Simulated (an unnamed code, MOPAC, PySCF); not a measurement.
Noncovalent pair: CH4 (SMILES C) (first 5 atoms) with C2H4 (SMILES C=C); geometry from B3LYP-D3(BJ)/def2-TZVP, rigid monomers moved along the line of their centres of mass till H2···C6 is 2.72 Å.
(charge 0, multiplicity 1):
```xyz
11

C      0.01115    -0.01387    -0.44917
H      0.57466     0.14077     0.46941
H      0.58797     0.34761    -1.29958
H     -0.19266    -1.07662    -0.57515
H     -0.93059     0.53087    -0.39221
C     -0.51989     0.01718     2.95603
C      0.50582     0.00248     3.79407
H     -0.91026    -0.89235     2.51607
H     -1.01066     0.94005     2.67172
H      0.89673     0.91287     4.23231
H      0.99716    -0.92069     4.07688
```

Counterpoise-corrected where a basis set is named; no monomer relaxation. Rows marked so take none.

Correlated levels freeze the cores. CBS(a, b) extrapolates the correlation energy as X⁻³ and adds the Hartree–Fock energy of set b. Rows in 3-21G, 6-31G* carry no dispersion term and start afresh at each structure (6-31G* with six Cartesian d functions). The state reached by AM1 isn't checked.

Run with the unnamed code; MOPAC for AM1 (differences of heats of formation); PySCF for 3-21G rows, 6-31G* rows, the dispersion terms. Values without a source in brackets are computed.

```tsv
level	interaction energy (kcal/mol)
AM1	0.12
HF/3-21G (no counterpoise)	0.44
HF/aug-cc-pVTZ	1.36
BP86/6-31G* (no counterpoise)	0.61
B3LYP/6-31G* (no counterpoise)	0.25
B3LYP-D4/def2-TZVPPD	-0.22
PBE0/def2-TZVPPD	0.30
wB97M-V/def2-TZVPPD	-0.26
MP2/CBS(aug-cc-pVDZ, aug-cc-pVTZ) + ΔCCSD(T)/aug-cc-pVDZ	(withheld)
```

Task: Some entries are withheld; supply them.

Result: 
- MP2/CBS(aug-cc-pVDZ, aug-cc-pVTZ) + ΔCCSD(T)/aug-cc-pVDZ, interaction energy (kcal/mol): -0.35
